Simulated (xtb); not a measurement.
C₃H₆Cl (SMILES CC[CH]Cl), doublet, at a GFN2-xTB geometry. Base run: xtb 6.7.1 with GFN2-xTB.

Geometry (Å):
```xyz
10

C      0.8820    -0.6904    -0.0652
C      2.3345    -0.2229    -0.0087
C     -0.0452     0.4513    -0.2173
H      0.6300    -1.2491     0.8409
H      0.7719    -1.3943    -0.9061
H      3.0003    -1.0759     0.0923
Cl    -1.6893     0.2603     0.1533
H      2.5969     0.3145    -0.9165
H      2.4872     0.4394     0.8393
H      0.2046     1.3124    -0.8096
```
Charge 0, spin multiplicity 2.
All else is at xtb's defaults.
Base energy -13.95797 Eh.

Each row names what was changed in the base input (with any setting that the change needs).

```json
[
 {"change": "base", "ΔE vs base (eV)": "0.00", "SCF cycles": "11", "dipole (D)": "1.61"},
 {"change": "charge = 1; multiplicity = 3", "ΔE vs base (eV)": "14.51", "SCF cycles": "17", "dipole (D)": "-"},
 {"change": "charge = 0; multiplicity = 4", "ΔE vs base (eV)": "7.81", "SCF cycles": "13", "dipole (D)": "3.77"},
 {"change": "charge = 0; multiplicity = 6", "ΔE vs base (eV)": "20.27", "SCF cycles": "17", "dipole (D)": "6.70"},
 {"change": "charge = -1; multiplicity = 1", "ΔE vs base (eV)": "-4.55", "SCF cycles": "12", "dipole (D)": "-"},
 {"change": "charge = 1; multiplicity = 1", "ΔE vs base (eV)": "12.11", "SCF cycles": "14", "dipole (D)": "-"},
 {"change": "charge = 2; multiplicity = 2", "ΔE vs base (eV)": "32.42", "SCF cycles": "21", "dipole (D)": "-"}
]
```

All states are at the same geometry, so the differences are vertical. In GFN-xTB differences between charges lack an empirical shift and aren't ionisation energies, and spin states lack spin polarisation.
